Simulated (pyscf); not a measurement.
Thermochemistry of product channels of F–CH(F)–O–SiH₃ + hydrogen fluoride (HF) on the singlet surface, in kcal/mol, from ωB97M-D3(BJ)/def2-TZVP energies (ideal gas, 1 atm, RRHO with modes under 100 cm⁻¹ raised to 100, one conformer, R ln 2 for chiral ones without a mode under 150 cm⁻¹). PySCF, gas phase, ωB97X-D3(BJ)/def2-SVP geometries.

```tsv
products	ΔE	ΔH(298 K)	ΔG(298 K)	ΔG(900 K)
F–C(F)(F)–O–SiH₃ + hydrogen (H₂)	+9.3	+4.8	+7.0	+10.3
HO–CH(F)–F + F–SiH₃	-12.4	-11.7	-12.5	-13.1
```

These are energies of the channels, which say nothing of barriers.
